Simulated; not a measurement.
Species: C7H13 (charge 0, doublet). It need not be the lowest isomer of its formula. SMILES: C1C[C@H](C[C@H]1C)[CH2]
Structure (B3LYP-D3(BJ)/def2-TZVP minimum search):
```
C
H 1 1.0911
H 1 1.0956 2 107.66
C 1 1.5306 2 113.47 3 -122.02
H 4 1.0959 1 107.44 2 -48.17
C 4 1.5220 5 108.45 1 -124.47
H 6 1.0922 4 111.47 5 59.21
H 6 1.0925 7 107.73 4 122.35
H 6 1.0934 7 107.86 8 116.02
C 4 1.5445 5 108.29 1 111.20
H 10 1.0908 4 111.46 5 32.59
H 10 1.0927 11 106.66 4 -119.57
C 10 1.5478 11 112.48 12 -121.10
H 13 1.0901 10 113.01 11 1.82
H 13 1.0921 14 106.69 10 -121.62
C 1 1.5486 2 112.62 3 120.68
H 16 1.0952 1 106.79 2 49.97
C 16 1.4790 17 109.09 1 124.85
H 18 1.0809 16 121.89 17 -20.23
H 18 1.0833 19 117.76 16 172.87
```
Charge 0, spin multiplicity 2.


Quantity: enthalpy of formation at 298 K (from the atomisation energy, B3LYP-D3(BJ)/def2-TZVP harmonic zero-point and thermal terms from the program, and the atoms' enthalpies of formation in the G2/97 table; no spin-orbit terms, and no core term in the frozen-core levels), in kcal/mol. Valence correlation only, unless marked. UHF or UKS for open shells. Spin-orbit coupling is left out. No relativistic terms. The coupled-cluster limit lacks core correlation, which all-electron functionals hold. CBS(X,Y): correlation extrapolated as X^-3; Hartree-Fock from the larger set. The bracket is a focal-point correction in the basis named.

```csv
level,program,enthalpy of formation at 298 K (kcal/mol)
PBE/def2-TZVPD,unnamed code,-11.0
PBE0/def2-TZVPD,unnamed code,7.2
LC-wPBE/def2-TZVPD,unnamed code,14.2
wB97X-V/def2-TZVPD,unnamed code,16.9
```

**Question.** Predict the RI-MP2/CBS(cc-pVTZ,cc-pVQZ)+[CCSD(T)-MP2]/cc-pVTZ result.

**Answer.** 19.9 kcal/mol, so wB97X-V/def2-TZVPD differs from it by -3.0 kcal/mol.
